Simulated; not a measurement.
**Structure relaxation of SrBrF**

Theory: DFT PBEsol, scalar-relativistic, plane waves, PAW. Cutoff 420 eV, Γ-centred k mesh, Gaussian smearing, no spin polarisation in the final step.

The start puts SrBrF on the sites of a reported LuGeRu cell (Pnma, No. 62), with Sr in place of Lu, Br in place of Ge, F in place of Ru, at a guessed volume.

```
Sr Br F
1.0
     7.34121    0.00000    0.00000
     0.00000    4.55046    0.00000
     0.00000    0.00000    7.80491
Sr Br F
4 4 4
Direct
  0.49500 0.25000 0.30900
  0.00500 0.75000 0.80900
  0.99500 0.25000 0.19100
  0.50500 0.75000 0.69100
  0.79400 0.25000 0.61200
  0.70600 0.75000 0.11200
  0.29400 0.25000 0.88800
  0.20600 0.75000 0.38800
  0.15800 0.25000 0.56200
  0.34200 0.75000 0.06200
  0.65800 0.25000 0.93800
  0.84200 0.75000 0.43800
```

Steps on the 4×4×2 mesh (12 atoms). 12 of 20 steps are shown, and the free energy counts from the last. Trial steps that were taken back and renewals of the plane-wave basis can be among the rows.

```tsv
step	ΔF (meV/atom)	V (Å³/atom)	P (GPa)	largest force component (eV/Å)
1	983.0	21.73	0.16	1.542
3	671.5	21.69	-0.17	1.250
4	523.2	21.60	0.84	0.995
6	301.0	22.01	3.60	0.793
8	131.7	23.62	0.87	0.332
10	93.5	24.42	-0.27	0.115
11	92.4	24.32	0.29	0.079
13	53.9	24.34	1.73	0.020
15	20.8	25.62	0.59	0.088
17	15.7	26.12	-0.12	0.031
18	4.5	26.12	0.46	0.030
20	0.0	26.51	0.11	0.031
```

Steps on the 4×6×4 mesh (12 atoms). 8 of 15 steps are shown, and the free energy counts from the last.

```tsv
step	ΔF (meV/atom)	V (Å³/atom)	P (GPa)	largest force component (eV/Å)
1	5.2	26.51	0.11	0.031
2	4.8	26.56	-0.02	0.026
4	4.4	26.65	-0.03	0.022
6	4.1	26.78	-0.03	0.044
7	3.7	26.87	-0.24	0.098
9	0.8	26.28	0.20	0.030
14	0.0	26.44	-0.01	0.004
15	0.0	26.44	-0.01	0.004
```

A final relaxation ran on a 4×6×4 mesh. The relaxed crystal, Pnma (No. 62):

Space group Pnma (No. 62). a = 10.840 Å, b = 4.321 Å, c = 6.772 Å, α = 90.00°, β = 90.00°, γ = 90.00°
```csv
atom,site,symmetry,x,y,z
Sr,4c,.m.,0.4189,0.2500,0.2032
Br,4c,.m.,0.6536,0.2500,0.4659
F,4c,.m.,0.0641,0.2500,0.5645
```

```
Volume per atom          : 26.44 Å³
Density                  : 3.91 g/cm³
Energy over the elements : -3.034 eV/atom
Gap on the 4×6×4 mesh    : 4.77 eV
```

Formation energies are uncorrected and refer to the elements' standard structures at the same level (F₂ as a molecule).

The final run used a 4×6×4 mesh on its 12-atom cell and 0.02 eV smearing.

A structure relaxed within its symmetry needn't be a true minimum.

Cost: 4 runs of about 21 core-minutes in all, on Arm Neoverse V1 (shared hosts).